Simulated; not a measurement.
Several starts with the same atoms were relaxed. CH3(CH3). Multiplicity 1 throughout.

Level of theory: PBE/def2-TZVP, restricted.

```
                                          start  first stationary point          final structure  point group  ΔE (kcal/mol)
-  --------------------------------------------  ----------------------  -----------------------  -----------  -------------
A                             seesaw, trans H/H                 minimum  same bonds, tetrahedral          D3d            0.0
B  square pyramidal with the centre at the apex                 minimum  same bonds, tetrahedral          D3d            0.0
C  square pyramidal with the centre at the apex                 minimum  same bonds, tetrahedral          D3d            0.0
D                             seesaw, trans C/H                 minimum  same bonds, tetrahedral          D3d            0.0
E                 square planar, trans C/H, H/H                 minimum  same bonds, tetrahedral          D3d            0.0
```

ΔE is the electronic energy of the final structure above the lowest one found. Bonds are judged by distance (1.2 times the sum of covalent radii, 1.32 for bridging hydrogen, 1.5 where pieces are held stiffly; atoms across a flat four-ring of two O, N, S or halogen bridges, and doubly bridged s-block atoms, are not joined). A few starts can't show that the lowest structure is among them.
